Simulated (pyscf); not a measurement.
`[CH3][Si]([CH3])([CH3])[OH]` + `[CH3][OH]` → `[CH3][CH3]` + `[CH3][Si]([CH3])([OH])[OH]`, a four-centre exchange (singlet surface; C–Si, C–O broken, C–C, O–Si formed). Optimised with ωB97X-D3(BJ)/def2-SVP in PySCF. Energies in kcal/mol from the separated reactants.

Small-basis levels: PySCF, no dispersion term, spherical d functions. 

**Question.** In single points HF/STO-3G puts the saddle at 171.1 kcal/mol and the reaction energy at -15.3 kcal/mol. Should these be trusted to within a few kcal/mol? Compare with ωB97M-D3(BJ)/def2-TZVP.

**Answer.** ωB97M-D3(BJ)/def2-TZVP gives ΔE‡ = 88.5 kcal/mol and ΔE = -38.6 kcal/mol. HF/STO-3G lies 82.7 kcal/mol over it in the barrier and 23.4 kcal/mol over it in the reaction energy, so on this step it does not hold to within 3.0 kcal/mol. ωB97M-D3(BJ)/def2-TZVP has limits of its own. On the reactant side the descent ends in a complex (not fully relaxed), 6.7 kcal/mol under the separated species and 99.3 kcal/mol under the saddle at ωB97X-D3(BJ)/def2-TZVP. At ωB97X-D3(BJ)/def2-TZVP the barrier from the zero used here is 92.6 kcal/mol. From the product side, CH₃• + CH₃• + H₃C–Si(CH₃)(OH)–OH lies, by one bond made or cut, 29.0 kcal/mol under this saddle at ωB97M-D3(BJ)/def2-TZVP. One saddle was located; it need not be the lowest between these sides.
